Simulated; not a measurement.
Input file:

```yaml
crystal:
  periodic: [false, false, false]
  atoms:
    - {symbol: Ge, position_ang: [0.000000, 0.000000, 0.000000]}
    - {symbol: Ge, position_ang: [0.000000, 0.000000, 2.383102]}
basis:
  gaussian: {orbitals: cc-pVDZ}
magnetization: {spin_polarized: true, initial_magnetization: 2}
correlation: {method: ccsdtq, electrons: outside_noble_gas}
```

```sh
$ dft run in.yaml --threads 2 --pin off --events-out ev --progress --plain --max-ram 23808MiB --backend cuda --devices 0, --max-vram 18GiB
```

Task: Roughly how long does this take on 2 threads of AMD EPYC 7R13 with a shared H100 80 GB, shared host, and how much host memory?

Result: 14 s wall and 0.84 GiB.

```
1057 factors; integrals over basis functions are off by at most 1.6e-7 eV
mean field evaluation 1: about -112943.4150 eV, gradient 4.2e0 eV
mean field evaluation 2: about -112943.4774 eV, gradient 4.3e0 eV
mean field evaluation 4: about -112943.7898 eV, gradient 3.0e-1 eV
mean field evaluation 8: about -112943.7924 eV, gradient 7.4e-5 eV
mean field evaluation 16: about -112943.7924 eV, gradient 1.7e-4 eV
mean field evaluation 32: about -112943.8032 eV, gradient 3.5e-1 eV
mean field evaluation 64: about -112943.7874 eV, gradient 5.4e-1 eV
mean field evaluation 96: about -112944.3843 eV, gradient 6.7e-2 eV
mean field evaluation 128: about -112944.3804 eV, gradient 3.3e-1 eV
mean field evaluation 160: about -112943.0416 eV, gradient 2.5e-1 eV
...
cycle   8  -4.21126219 eV  change   -3.8e-4 eV  update   2.9e-4
cycle   9  -4.21154141 eV  change   -2.8e-4 eV  update   1.2e-4
cycle  10  -4.21148119 eV  change    6.0e-5 eV  update   6.2e-5
cycle  11  -4.21150280 eV  change   -2.2e-5 eV  update   3.5e-5
cycle  12  -4.21149847 eV  change    4.3e-6 eV  update   1.7e-5
cycle  13  -4.21150926 eV  change   -1.1e-5 eV  update   8.0e-6
cycle  14  -4.21151174 eV  change   -2.5e-6 eV  update   3.1e-6
cycle  15  -4.21151169 eV  change    5.1e-8 eV  update   1.5e-6
cycle  16  -4.21151057 eV  change    1.1e-6 eV  update   7.3e-7
cycle  17  -4.21151037 eV  change    2.1e-7 eV  update   3.4e-7
Total energy: -112948.59672534 eV, -4150.7843703475 hartree
```
